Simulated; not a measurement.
HCSi, quartet: reading a ladder of total energies

Geometry: that of the HCSi, doublet, kept fixed. The doublet lies 3.0 eV lower here.

```yaml
atoms:
  - { symbol: Si, position_ang: [0.0000, 0.0000, 1.4814] }
  - { symbol: C, position_ang: [0.0000, 0.0000, -0.2010] }
  - { symbol: H, position_ang: [0.0000, 0.0000, -1.2804] }
```

Basis cc-pVTZ. Correlated methods freeze the noble-gas cores, which leaves 9 electrons in 72 orbitals. Prefix R: restricted or restricted open-shell reference; prefix U: unrestricted.

Full CI isn't at hand for all of this; UCCSDT(Q) serves as the reference, and is uncertain by about the last step of the cluster series.

Runs differ by some tens of microhartree through their thresholds and, for an open shell, their frozen cores, so steps under 0.03 kcal/mol mean nothing.

```tsv
level	total energy (hartree)
UHF	-327.215745
UMP2	-327.390601
UCCSD	-327.424795
UCCSD(T)	-327.432293
UCCSDT	-327.433580
UCCSDT(Q)	-327.433886
```

What is the correlation energy at UCCSDT(Q), and what share of it do UMP2 and UCCSD(T) recover?

E(corr) = -327.433886 − (-327.215745) = -0.218141 hartree = -5.936 eV. UMP2: -0.174856 / -0.218141 = 80.16 %. UCCSD(T): -0.216548 / -0.218141 = 99.27 %.

By how many kcal/mol does UCCSD(T) miss UCCSDT(Q) (1 hartree = 627.509 kcal/mol), and which steps make up the rest?

-327.432293 − (-327.433886) = 0.001593 hartree = 1.00 kcal/mol. Steps: UCCSDT − UCCSD(T) = -0.81, UCCSDT(Q) − UCCSDT = -0.19 kcal/mol. Differences between like states or geometries often cancel part of this.

Time and hardware: 67 timed runs behind this (inputs of 3 atoms) took 2 to 58 s of wall time each (median 13 s), on 1 to 2 threads of AMD EPYC 7R13, plus one NVIDIA H100 GPU for 15 of the runs. Among them: CCSD(T)/cc-pVTZ (8 runs), 6 to 45 s each on one thread; CCSDT(Q)/cc-pVTZ (8 runs), 17 to 39 s each on one NVIDIA H100 GPU, with 2 threads. This isn't a like-for-like benchmark. The hosts and some GPUs were shared with other jobs. The program was a development build.
